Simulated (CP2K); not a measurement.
# BH (SMILES [BH]): AM1

What is the vertical electron affinity of BH at AM1? 

The calculation is run with CP2K 2026.2.

1 further run of the same task is left out (it didn't finish).

**1. Starting point**

BH has 2 atoms, charge 0, and is taken as a singlet. SMILES: `[BH]`. Geometry: the measured bond length.

Bond lengths: B1–H2 1.232 Å.

**2. Energy and forces at AM1**

Input file job.inp:

```
&GLOBAL
  PROJECT_NAME job
  RUN_TYPE ENERGY_FORCE
  PRINT_LEVEL MEDIUM
&END GLOBAL

&FORCE_EVAL
  METHOD Quickstep
  &DFT
    CHARGE 0
    MULTIPLICITY 1
    &QS
      METHOD AM1
      EPS_DEFAULT 1.0E-10
      &SE
        &COULOMB
          CUTOFF [angstrom] 50
          RC_RANGE [angstrom] 0
        &END COULOMB
        &EXCHANGE
          CUTOFF [angstrom] 50
          RC_RANGE [angstrom] 0
        &END EXCHANGE
      &END SE
    &END QS
    # no periodic images
    &POISSON
      PERIODIC NONE
      POISSON_SOLVER ANALYTIC
    &END POISSON
    # self-consistent field
    &SCF
      SCF_GUESS ATOMIC
      EPS_SCF 1.0E-07
      MAX_SCF 150
      ADDED_MOS 2
      &DIAGONALIZATION
        ALGORITHM STANDARD
      &END DIAGONALIZATION
      &MIXING
        METHOD DIRECT_P_MIXING
        ALPHA 0.4
      &END MIXING
    &END SCF
    &PRINT
      &MOMENTS
        PERIODIC F
        REFERENCE COM
        MAX_MOMENT 1
      &END MOMENTS
      &MO ON
        ENERGIES T
        OCCUPATION_NUMBERS T
        NDIGITS 6
        &EACH
          QS_SCF 0
        &END EACH
        ADD_LAST NUMERIC
      &END MO
      &HIRSHFELD OFF
      &END HIRSHFELD
    &END PRINT
  &END DFT
  &SUBSYS
    &CELL
      ABC [angstrom] 10 10 11.2
      PERIODIC NONE
    &END CELL
    &COORD
      B      5.000000     5.000000     4.983800
      H      5.000000     5.000000     6.216200
    &END COORD
  &END SUBSYS
  &PRINT
    &FORCES ON
    &END FORCES
  &END PRINT
&END FORCE_EVAL
```

The run is started by

```
OMP_NUM_THREADS=1 cp2k.psmp -i job.inp -o job.out
```

Output:

```text
CP2K| version string:                                       CP2K version 2026.2
[...]
 GLOBAL| Method name                                                        CP2K
[...]
 GLOBAL| Run type                                                   ENERGY_FORCE
[...]
                             - Atoms:                                          2
[...]
                             - Spherical basis functions:                      5
[...]
 Number of electrons:                                                          4
[...]
     1 P_Mix/Diag. 0.40E+00    0.0     1.19950128        -1.8466169881 -1.85E+00
[...]
    14 DIIS/Diag.  0.20E-11    0.0     5.1119E-09        -2.9284148032 -1.02E-14
  *** SCF run converged in    14 steps ***
  Core-core repulsion energy [eV]:                             26.75892263923347
  Core Hamiltonian energy [eV]:                              -104.23117706224588
  Two-electron integral energy [eV]:                           -4.42792975487291
  Electronic energy [eV]:                                    -106.44514193968233
  Total energy [eV]:                                          -79.68621930044887
  Atomic reference energy [eV]:                                83.25755685912971
  Heat of formation [kcal/mol]:                                82.35700712094734
[...]
 SE_DIPOLE| Moment [Debye]         -0.00000000      -0.00000000       0.88535629
 SE_DIPOLE| Derivative [a.u.]       0.00000000       0.00000000       0.00000000
 ENERGY| Total FORCE_EVAL ( QS ) energy [hartree]             -2.928414803176184
 FORCES| Atomic forces [hartree/bohr]
 FORCES|   Atom     x               y               z               |f|
 FORCES|      1 -2.55698015E-17  5.84179221E-18  7.65890092E-03   7.65890092E-03
 FORCES|      2  2.55698015E-17 -5.84179221E-18 -7.65890092E-03   7.65890092E-03
 FORCES| Sum     0.00000000E+00  0.00000000E+00  0.00000000E+00
 FORCES| Total atomic force                                       0.00000000E+00
[...]
```

It took 1.2 s on 1 thread of Intel Xeon Platinum 8488C (Sapphire Rapids), shared host; peak memory 0.19 GiB.

**3. The doublet anion at the same level**

Input file mol.inp:

```
&GLOBAL
    PROJECT_NAME mol
    RUN_TYPE ENERGY_FORCE
    PRINT_LEVEL MEDIUM
&END GLOBAL

&FORCE_EVAL
    METHOD QUICKSTEP
    &DFT
        CHARGE -1
        MULTIPLICITY 2
        UKS T
        &QS
            METHOD AM1
            EPS_DEFAULT 1.0E-10
            &SE
                &COULOMB
                    CUTOFF [angstrom] 50
                    RC_RANGE [angstrom] 0
                &END COULOMB
                &EXCHANGE
                    CUTOFF [angstrom] 50
                    RC_RANGE [angstrom] 0
                &END EXCHANGE
            &END SE
        &END QS
        &POISSON
            PERIODIC NONE
            POISSON_SOLVER ANALYTIC
        &END POISSON
        &SCF
            SCF_GUESS ATOMIC
            EPS_SCF 1.0E-07
            MAX_SCF 150
            ADDED_MOS 8
            &DIAGONALIZATION
                ALGORITHM STANDARD
            &END DIAGONALIZATION
            &MIXING
                METHOD DIRECT_P_MIXING
                ALPHA 0.4
            &END MIXING
        &END SCF
        &PRINT
            &MOMENTS
                PERIODIC F
                REFERENCE COM
                MAX_MOMENT 1
            &END MOMENTS
            &MO ON
                ENERGIES T
                OCCUPATION_NUMBERS T
                NDIGITS 6
                &EACH
                    QS_SCF 0
                &END EACH
                ADD_LAST NUMERIC
            &END MO
            &HIRSHFELD OFF
            &END HIRSHFELD
        &END PRINT
    &END DFT
    &SUBSYS
        &CELL
            ABC 10 10 11.2
            PERIODIC NONE
        &END CELL
        &COORD
            B      5.000000     5.000000     4.983800
            H      5.000000     5.000000     6.216200
        &END COORD
    &END SUBSYS
    &PRINT
        &FORCES ON
        &END FORCES
    &END PRINT
&END FORCE_EVAL
```

The run is started by

```
OMP_NUM_THREADS=1 cp2k.psmp -i mol.inp -o mol.out
```

Output:

```text
CP2K| version string:                                       CP2K version 2026.2
[...]
 GLOBAL| Method name                                                        CP2K
[...]
 GLOBAL| Run type                                                   ENERGY_FORCE
[...]
 *** WARNING in qs_environment.F:2191 :: More ADDED_MOs requested for beta ***
 *** spin than available.                                                  ***
 *** WARNING in qs_environment.F:2210 :: More added MOs requested than     ***
 *** available. The full set of unoccupied MOs will be used. Use           ***
 *** 'ADDED_MOS -1' to always use all available MOs and to get rid of this ***
[...]
                             - Atoms:                                          2
[...]
                             - Spherical basis functions:                      5
[...]
 Number of electrons:                                                          3
[...]
     1 P_Mix/Diag. 0.40E+00    0.0     0.48532315        -1.8614448086 -1.86E+00
[...]
    13 DIIS/Diag.  0.80E-08    0.0     0.00000005        -2.8460025654 -3.39E-12
  *** SCF run converged in    13 steps ***
  Core-core repulsion energy [eV]:                             26.75892263923347
  Core Hamiltonian energy [eV]:                              -127.02015432865673
  Two-electron integral energy [eV]:                           45.63512685248740
  Electronic energy [eV]:                                    -104.20259090241304
  Total energy [eV]:                                          -77.44366826317957
  Atomic reference energy [eV]:                                83.25755685912971
  Heat of formation [kcal/mol]:                               134.07146667869756
[...]
 SE_DIPOLE| Moment [Debye]         -0.00000000      -0.00000000       0.19684320
 SE_DIPOLE| Derivative [a.u.]       0.00000000       0.00000000       0.00000000
 ENERGY| Total FORCE_EVAL ( QS ) energy [hartree]             -2.846002565375605
 FORCES| Atomic forces [hartree/bohr]
 FORCES|   Atom     x               y               z               |f|
 FORCES|      1 -3.56492424E-17  2.14117000E-18 -9.24064468E-03   9.24064468E-03
 FORCES|      2  3.56492424E-17 -2.14117000E-18  9.24064468E-03   9.24064468E-03
 FORCES| Sum     0.00000000E+00  0.00000000E+00  0.00000000E+00
 FORCES| Total atomic force                                       0.00000000E+00
[...]
```

It took 1.1 s on 1 thread of Intel Xeon Platinum 8488C (Sapphire Rapids), shared host; peak memory 0.19 GiB.

**4. Results**

Level: AM1.

| quantity | value |
| --- | --- |
| singlet BH: total energy | -2.92841 Eh |
| singlet BH: dipole moment | 0.89 D |
| singlet BH: HOMO energy | -8.96 eV |
| singlet BH: LUMO energy | 2.26 eV |
| singlet BH: HOMO–LUMO gap | 11.21 eV |
| singlet BH: heat of formation | 82.4 kcal/mol |
| singlet BH: largest force on an atom | 0.394 eV/Å |
| doublet anion: total energy | -2.84600 Eh |
| doublet anion: HOMO energy (highest over α and β) | 2.23 eV |
| doublet anion: LUMO energy (lowest over α and β) | 9.59 eV |
| doublet anion: heat of formation | 134.1 kcal/mol |
| doublet anion: largest force on an atom | 0.475 eV/Å |
| vertical electron affinity (to the doublet anion) | -2.243 eV |

In words: The anion lies 2.24 eV (52 kcal/mol) above the neutral: the electron isn't bound at this level. The largest force (singlet BH) is 0.39 eV/Å: the shape isn't a stationary point for this species at this level. The HOMO (doublet anion) lies at positive energy, 2.23 eV: the electron is unbound at this level or held by a compact basis; values depend on the basis.
